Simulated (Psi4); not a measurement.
# CH2FO (SMILES [O]CF): UMP3/aug-cc-pVDZ

What is the energy change on altering one bond length of CH2FO at UMP3/aug-cc-pVDZ? 

Program for the calculation: Psi4 1.11.

3 further runs of the same task are left out: 3 set aside as unsound or not needed.

## (1) Starting point

CH2FO: 5 atoms, total charge 0, spin state doublet. SMILES: `[O]CF`. Geometry: relaxed at PBE0-D4/def2-TZVP.

Bond lengths: O1–C2 1.303 Å, C2–F3 1.376 Å, C2–H4 1.109 Å, C2–H5 1.109 Å. Angles: O1–C2–F3 115.4°, O1–C2–H4 109.4°, O1–C2–H5 109.4°, F3–C2–H4 107.5°, F3–C2–H5 107.5°, H4–C2–H5 107.3°.

## (2) A single-point energy at UMP3/aug-cc-pVDZ

Input file input.dat:

```
memory 1600 MB

molecule system {
  0 2
  O     -1.122700     0.202700     0.610000
  C     -0.009600    -0.012300    -0.033000
  F      1.105500    -0.174700     0.757200
  H     -0.112900    -0.924800    -0.655200
  H      0.189500     0.835500    -0.720300
  units angstrom
  symmetry c1
  no_reorient
  no_com
}

set globals {
  basis aug-cc-pVDZ
  reference uhf
  puream true
  e_convergence 1e-09
  d_convergence 1e-08
  scf_type pk
  num_frozen_docc 3
  maxiter 200
  mp_type conv
}

E, wfn = energy("mp3", return_wfn=True)
```

Launch:

```sh
$ psi4 -n 1 input.dat output.dat
```

output.dat:

```text
Psi4 1.11 release

   => Loading Basis Set <=

    Name: AUG-CC-PVDZ
    Role: ORBITAL
    Keyword: BASIS

         ---------------------------------------------------------
                                   SCF
                              UHF Reference
                        1 Threads,   1525 MiB Core
         ---------------------------------------------------------

  ==> Geometry <==

    Molecular point group: c1
    Full point group: C1

    Geometry (in Angstrom), charge = 0, multiplicity = 2:

       Center              X                  Y                   Z               Mass
    ------------   -----------------  -----------------  -----------------  -----------------
         O           -1.122700000000     0.202700000000     0.610000000000    15.994914619570
         C           -0.009600000000    -0.012300000000    -0.033000000000    12.000000000000
         F            1.105500000000    -0.174700000000     0.757200000000    18.998403162730
         H           -0.112900000000    -0.924800000000    -0.655200000000     1.007825032230
         H            0.189500000000     0.835500000000    -0.720300000000     1.007825032230

  Running in c1 symmetry.

  Rotational constants: A =      0.90828  B =      0.35792  C =      0.27001 [cm^-1]
  Rotational constants: A =  27229.46506  B =  10730.05474  C =   8094.55128 [MHz]
  Nuclear repulsion =   72.124732316924849

  Charge       = 0
  Multiplicity = 2
  Electrons    = 25
  Nalpha       = 13
  Nbeta        = 12

  ==> Algorithm <==

  SCF Algorithm Type is PK.
  DIIS enabled.
  MOM disabled.
  Fractional occupation disabled.
  Guess Type is SAD.
  Energy threshold   = 1.00e-09
  Density threshold  = 1.00e-08
  Integral threshold = 1.00e-12

  ==> Primary Basis <==

  Basis Set: AUG-CC-PVDZ
    Blend: AUG-CC-PVDZ
    Number of shells: 37
    Number of basis functions: 87
    Number of Cartesian functions: 93
    Spherical Harmonics?: true
    Max angular momentum: 2

  ==> Integral Setup <==

  Using in-core PK algorithm.
   Calculation information:
      Number of atoms:                   5
      Number of AO shells:              37
      Number of primitives:             89
      Number of atomic orbitals:        93
      Number of basis functions:        87

      Integral cutoff                 1.00e-12
      Number of threads:                 1

  Performing in-core PK
  Using 14657412 doubles for integral storage.
  We computed 247428 shell quartets total.
  Whereas there are 247456 unique shell quartets.

  ==> DiskJK: Disk-Based J/K Matrices <==

    J tasked:                  Yes
    K tasked:                  Yes
    wK tasked:                  No
    Memory [MiB]:             1144
    Schwarz Cutoff:          1E-12

  Minimum eigenvalue in the overlap matrix is 7.7020653549E-04.
  Reciprocal condition number of the overlap matrix is 9.6031051122E-05.
    Using symmetric orthogonalization.

  ==> Pre-Iterations <==

  SCF Guess: Superposition of Atomic Densities via on-the-fly atomic UHF (no occupation information).

   -------------------------
    Irrep   Nso     Nmo
   -------------------------
     A         87      87
   -------------------------
    Total      87      87
   -------------------------

  ==> Iterations <==

                        Total Energy        Delta E     RMS |[F,P]|

   @UHF iter SAD:  -212.47891915312857   -2.12479e+02   0.00000e+00
   @UHF iter   1:  -213.15455485145611   -6.75636e-01   5.09234e-03 ADIIS/DIIS
   @UHF iter   2:  -213.23766912696777   -8.31143e-02   4.14365e-03 ADIIS/DIIS
   @UHF iter   3:  -213.29104824523768   -5.33791e-02   1.00538e-03 ADIIS/DIIS
   @UHF iter   4:  -213.30807471370233   -1.70265e-02   5.39637e-04 ADIIS/DIIS
   @UHF iter   5:  -213.31310876709301   -5.03405e-03   2.51275e-04 ADIIS/DIIS
   @UHF iter   6:  -213.31370422385598   -5.95457e-04   8.79369e-05 DIIS
   @UHF iter   7:  -213.31378620100963   -8.19772e-05   2.89958e-05 DIIS
   @UHF iter   8:  -213.31379615318696   -9.95218e-06   1.24899e-05 DIIS
   @UHF iter   9:  -213.31379824802235   -2.09484e-06   5.58242e-06 DIIS
   @UHF iter  10:  -213.31379877734440   -5.29322e-07   1.92280e-06 DIIS
   @UHF iter  11:  -213.31379882746211   -5.01177e-08   6.64662e-07 DIIS
   @UHF iter  12:  -213.31379883177823   -4.31612e-09   2.65533e-07 DIIS
   @UHF iter  13:  -213.31379883257253   -7.94302e-10   7.00064e-08 DIIS
   @UHF iter  14:  -213.31379883262957   -5.70424e-11   2.04958e-08 DIIS
   @UHF iter  15:  -213.31379883263386   -4.29168e-12   7.98418e-09 DIIS
  Energy and wave function converged.

  ==> Post-Iterations <==

   @Spin Contamination Metric:   1.148293196E-02
   @S^2 Expected:                7.500000000E-01
   @S^2 Observed:                7.614829320E-01
   @S   Expected:                5.000000000E-01
   @S   Observed:                5.000000000E-01

    Orbital Energies [Eh]
    ---------------------

    Alpha Occupied:

       1A    -26.308284     2A    -20.669999     3A    -11.389252
       4A     -1.623237     5A     -1.471028     6A     -0.939871
       7A     -0.785132     8A     -0.748922     9A     -0.727164
      10A     -0.664270    11A     -0.610429    12A     -0.558288
      13A     -0.519247

    Alpha Virtual:

      14A      0.033846    15A      0.052296    16A      0.085334
      17A      0.089799    18A      0.143625    19A      0.163260
      20A      0.203787    21A      0.227829    22A      0.232485
      23A      0.251489    24A      0.274888    25A      0.303578
      26A      0.311390    27A      0.338372    28A      0.344353
      29A      0.361205    30A      0.422745    31A      0.453355
      32A      0.460730    33A      0.504588    34A      0.513580
      35A      0.548817    36A      0.585565    37A      0.593633
      38A      0.607969    39A      0.659222    40A      0.723028
      41A      0.730473    42A      0.742342    43A      0.842036
      44A      0.855804    45A      0.922705    46A      1.004713
      47A      1.132999    48A      1.160885    49A      1.160992
      50A      1.244041    51A      1.313184    52A      1.384593
      53A      1.473270    54A      1.475735    55A      1.533514
      56A      1.591467    57A      1.664639    58A      1.739130
      59A      1.741504    60A      1.789429    61A      1.792511
      62A      1.814184    63A      1.886064    64A      1.914089
      65A      2.104799    66A      2.117342    67A      2.191529
      68A      2.220550    69A      2.231582    70A      2.375081
      71A      2.433828    72A      2.600203    73A      2.659406
      74A      2.709355    75A      2.803675    76A      3.053556
      77A      3.521466    78A      3.590625    79A      3.601789
      80A      3.690787    81A      3.752121    82A      3.887721
      83A      4.976269    84A      4.982864    85A      5.066174
      86A      5.079054    87A      5.119842

    Beta Occupied:

       1A    -26.308889     2A    -20.629634     3A    -11.392988
       4A     -1.622221     5A     -1.347914     6A     -0.910277
       7A     -0.740604     8A     -0.727689     9A     -0.702071
      10A     -0.595700    11A     -0.562843    12A     -0.515991

    Beta Virtual:

      13A      0.034021    14A      0.050555    15A      0.058745
      16A      0.086240    17A      0.090343    18A      0.147205
      19A      0.163695    20A      0.204708    21A      0.233205
      22A      0.249611    23A      0.253227    24A      0.300455
      25A      0.306786    26A      0.315440    27A      0.342156
      28A      0.344424    29A      0.363786    30A      0.426583
      31A      0.463569    32A      0.463789    33A      0.503504
      34A      0.517885    35A      0.563910    36A      0.590498
      37A      0.597292    38A      0.614057    39A      0.664334
      40A      0.730929    41A      0.749842    42A      0.758268
      43A      0.852699    44A      0.864399    45A      0.929130
      46A      1.013807    47A      1.168721    48A      1.178547
      49A      1.189578    50A      1.269033    51A      1.327109
      52A      1.395348    53A      1.482075    54A      1.491663
      55A      1.537464    56A      1.614806    57A      1.668221
      58A      1.746048    59A      1.748829    60A      1.802160
      61A      1.816744    62A      1.847004    63A      1.891156
      64A      1.941338    65A      2.112696    66A      2.122964
      67A      2.197062    68A      2.231737    69A      2.238524
      70A      2.378810    71A      2.437419    72A      2.602678
      73A      2.666771    74A      2.718449    75A      2.810760
      76A      3.078474    77A      3.523544    78A      3.683502
      79A      3.693572    80A      3.770564    81A      3.778464
      82A      3.926702    83A      4.975644    84A      4.982270
      85A      5.065601    86A      5.078375    87A      5.119213

    Final Occupation by Irrep:
              A
    DOCC [    12 ]
    SOCC [     1 ]
    NA   [    13 ]
    NB   [    12 ]

  @UHF Final Energy:  -213.31379883263386

   => Energetics <=

    Nuclear Repulsion Energy =             72.1247323169248489
    One-Electron Energy =                -437.8051190293443824
    Two-Electron Energy =                 152.3665878797856692
    Total Energy =                       -213.3137988326338643

  UHF NO Occupations:
  HONO-2 :   11  A 1.9981432
  HONO-1 :   12  A 1.9975169
  HONO-0 :   13  A 1.0000000
  LUNO+0 :   14  A 0.0024831
  LUNO+1 :   15  A 0.0018568
  LUNO+2 :   16  A 0.0006248
  LUNO+3 :   17  A 0.0005011

Computation Completed

Properties will be evaluated at   0.000000,   0.000000,   0.000000 [a0]

Properties computed using the SCF density matrix

 Multipole Moments:

 ------------------------------------------------------------------------------------
     Multipole            Electronic (a.u.)      Nuclear  (a.u.)        Total (a.u.)
 ------------------------------------------------------------------------------------

 L = 1.  Multiply by 2.5417464519 to convert [e a0] to [Debye]
 Dipole X            :         -1.9788819            1.8649707           -0.1139112
 Dipole Y            :          0.2040179           -0.2150508           -0.0110329
 Dipole Z            :        -19.9545473           19.1264850           -0.8280622
 Magnitude           :                                                    0.8359333

 ------------------------------------------------------------------------------------

	total time  =          4 seconds =       0.07 minutes
 MINTS: Wrapper to libmints.

   Calculation information:
      Number of threads:                 1
      Number of atoms:                   5
      Number of AO shells:              37
      Number of SO shells:              37
      Number of primitives:             89
      Number of atomic orbitals:        93
      Number of basis functions:        87

      Number of irreps:                  1
      Integral cutoff                 1.00e-12
      Number of functions per irrep: [  87 ]

 OEINTS: Overlap, kinetic, potential, dipole, and quadrupole integrals
         stored in file 35.

      Computing two-electron integrals...done
      Computed 7226166 non-zero two-electron integrals.
        Stored in file 33.

  Module OCC Options:
  ----------------------------------------------------------------------------
  ACTIVE                        => (empty)
  BASIS_RELATIVISTIC            => (empty)
  BENCH                         => (empty)
  CACHELEVEL                    => (empty)
  CCL_ENERGY                    => (empty)
  CC_MAXITER                    => (empty)
  CC_TYPE                       => (empty)
  CEPA_OS_SCALE                 => (empty)
  CEPA_SOS_SCALE                => (empty)
  CEPA_SS_SCALE                 => (empty)
  CEPA_TYPE                     => (empty)
  CI_TYPE                       => (empty)
  CUBEPROP_BASIS_FUNCTIONS      => (empty)
  CUBEPROP_FILEPATH             => (empty)
  CUBEPROP_ISOCONTOUR_THRESHOLD => (empty)
  CUBEPROP_ORBITALS             => (empty)
  CUBEPROP_TASKS                => (empty)
  CUBIC_BASIS_TOLERANCE         => (empty)
  CUBIC_BLOCK_MAX_POINTS        => (empty)
  CUBIC_GRID_OVERAGE            => (empty)
  CUBIC_GRID_SPACING            => (empty)
  CUTOFF                        => (empty)
  DDX                           => (empty)
  DEBUG                         => (empty)
  DERTYPE                       => (empty)
  DF_BASIS_CC                   => (empty)
  DIE_IF_NOT_CONVERGED          => (empty)
  DIIS_MAX_VECS                 => (empty)
  DIIS_MIN_VECS                 => (empty)
  DKH_ORDER                     => (empty)
  DOCC                          => (empty)
  DO_DIIS                       => (empty)
  DO_LEVEL_SHIFT                => (empty)
  DO_SCS                        => (empty)
  DO_SOS                        => (empty)
  E3_SCALE                      => (empty)
  EA_POLES                      => (empty)
  EKT_EA                        => (empty)
  EKT_IP                        => (empty)
  EP_EA_POLES                   => (empty)
  EP_IP_POLES                   => (empty)
  EP_MAXITER                    => (empty)
  EXTERNAL_POTENTIAL_SYMMETRY   => (empty)
  E_CONVERGENCE                 => 1e-09           !
  FREEZE_CORE                   => (empty)
  FREEZE_CORE_POLICY            => (empty)
  FROZEN_DOCC                   => (empty)
  FROZEN_UOCC                   => (empty)
  INTEGRAL_PACKAGE              => (empty)
  IP_POLES                      => (empty)
  LEVEL_SHIFT                   => (empty)
  LITERAL_CFOUR                 => (empty)
  LS_THC_BASIS_TOLERANCE        => (empty)
  LS_THC_DF                     => (empty)
  LS_THC_PRUNING_SCHEME         => (empty)
  LS_THC_RADIAL_POINTS          => (empty)
  LS_THC_SPHERICAL_POINTS       => (empty)
  LS_THC_S_EPSILON              => (empty)
  LS_THC_WEIGHTS_TOLERANCE      => (empty)
  MAT_NUM_COLUMN_PRINT          => (empty)
  MAX_MOGRAD_CONVERGENCE        => (empty)
  MAX_RADIAL_MOMENT             => (empty)
  MBIS_D_CONVERGENCE            => (empty)
  MBIS_MAXITER                  => (empty)
  MBIS_PRUNING_SCHEME           => (empty)
  MBIS_RADIAL_POINTS            => (empty)
  MBIS_SPHERICAL_POINTS         => (empty)
  MOGRAD_DAMPING                => (empty)
  MOLDEN_WITH_VIRTUAL           => (empty)
  MO_MAXITER                    => (empty)
  MO_READ                       => (empty)
  MO_STEP_MAX                   => (empty)
  MO_WRITE                      => (empty)
  MP2_OS_SCALE                  => (empty)
  MP2_SOS_SCALE                 => (empty)
  MP2_SOS_SCALE2                => (empty)
  MP2_SS_SCALE                  => (empty)
  MP2_TYPE                      => (empty)
  MP_TYPE                       => CONV            !
  NAT_ORBS                      => (empty)
  NUM_FROZEN_DOCC               => 3               !
  NUM_FROZEN_UOCC               => (empty)
  NUM_GPUS                      => (empty)
  OCC_ORBS_PRINT                => (empty)
  OEPROP                        => (empty)
  OPT_METHOD                    => (empty)
  ORBITAL_OPTIMIZER_PACKAGE     => (empty)
  ORB_OPT                       => FALSE           !
  ORB_RESP_SOLVER               => (empty)
  ORTH_TYPE                     => (empty)
  OS_SCALE                      => (empty)
  PARENT_SYMMETRY               => (empty)
  PCG_BETA_TYPE                 => (empty)
  PCG_CONVERGENCE               => (empty)
  PCG_MAXITER                   => (empty)
  PCM                           => (empty)
  PE                            => (empty)
  PRINT                         => (empty)
  PRINT_NOONS                   => (empty)
  PROPERTIES                    => (empty)
  PROPERTIES_ORIGIN             => (empty)
  PUREAM                        => TRUE            !
  QC_MODULE                     => (empty)
  RAS1                          => (empty)
  RAS2                          => (empty)
  RAS3                          => (empty)
  RAS4                          => (empty)
  RELATIVISTIC                  => (empty)
  RELAXED                       => (empty)
  REMP_A                        => (empty)
  RESTRICTED_DOCC               => (empty)
  RESTRICTED_UOCC               => (empty)
  RMS_MOGRAD_CONVERGENCE        => (empty)
  R_CONVERGENCE                 => (empty)
  SCF_TYPE                      => PK              !
  SCREENING                     => (empty)
  SCS_TYPE                      => (empty)
  SOCC                          => (empty)
  SOS_TYPE                      => (empty)
  SPIN_SCALE_TYPE               => NONE            !
  SS_SCALE                      => (empty)
  SYMMETRIZE                    => (empty)
  TPDM_ABCD_TYPE                => (empty)
  WFN                           => (empty)
  WFN_TYPE                      => OMP3            !
  WRITER_FILE_LABEL             => (empty)
  ZORA_BASIS_TOLERANCE          => (empty)
  ZORA_NR_DEBUG                 => (empty)
  ZORA_PRUNING_SCHEME           => (empty)
  ZORA_RADIAL_POINTS            => (empty)
  ZORA_SPHERICAL_POINTS         => (empty)

 ==============================================================================
 ==============================================================================
 ==============================================================================

                             MP3

 ==============================================================================
 ==============================================================================
 ==============================================================================

	MO spaces per irreps...

	IRREP   FC   AOCC  BOCC  AVIR    BVIR  FV
	==========================================
	   A     3    10     9    74     75     0
	==========================================

	Computing MP2 energy using SCF MOs (Canonical MP2)...
	==============================================================================
	Nuclear Repulsion Energy (a.u.)    :    72.12473231692485
	SCF Energy (a.u.)                  :  -213.31379883263386
	REF Energy (a.u.)                  :  -213.31379883263386
	Alpha-Alpha Contribution (a.u.)    :    -0.07009756528664
	Alpha-Beta Contribution (a.u.)     :    -0.36985307191165
	Beta-Beta Contribution (a.u.)      :    -0.06008902437844
	Scaled_SS Correlation Energy (a.u.):    -0.04339552988836
	Scaled_OS Correlation Energy (a.u.):    -0.44382368629398
	SCS-MP2 Total Energy (a.u.)        :  -213.80101804881622
	SOS-MP2 Total Energy (a.u.)        :  -213.79460782611901
	SCSN-MP2 Total Energy (a.u.)       :  -213.54292723044441
	SCS-MP2-VDW Total Energy (a.u.)    :  -213.85230405951333
	SOS-PI-MP2 Total Energy (a.u.)     :  -213.83159313331018
	MP2 Correlation Energy (a.u.)      :    -0.50003966157673
	MP2 Total Energy (a.u.)            :  -213.81383849421059
	==============================================================================

	Computing MP3 energy using SCF MOs (Canonical MP3)...
	==============================================================================
	Nuclear Repulsion Energy (a.u.)    :    72.12473231692485
	SCF Energy (a.u.)                  :  -213.31379883263386
	REF Energy (a.u.)                  :  -213.31379883263386
	Alpha-Alpha Contribution (a.u.)    :    -0.06596431766145
	Alpha-Beta Contribution (a.u.)     :    -0.39564099027668
	Beta-Beta Contribution (a.u.)      :    -0.05616386495135
	MP2.5 Correlation Energy (a.u.)    :    -0.50890441723310
	MP2.5 Total Energy (a.u.)          :  -213.82270324986695
	SCS-MP3 Total Energy (a.u.)        :  -213.80545042664440
	3rd Order Energy (a.u.)            :    -0.01772951131275
	MP3 Correlation Energy (a.u.)      :    -0.51776917288949
	MP3 Total Energy (a.u.)            :  -213.83156800552334
	==============================================================================

	total time  =         17 seconds =       0.28 minutes

    Psi4 run time: 0:00:21.50
```

It took 24 s on 1 thread of AMD EPYC 7R43 (Zen 3), shared host; peak memory 0.7 GiB.

(Part 1 of 2 ends here.)
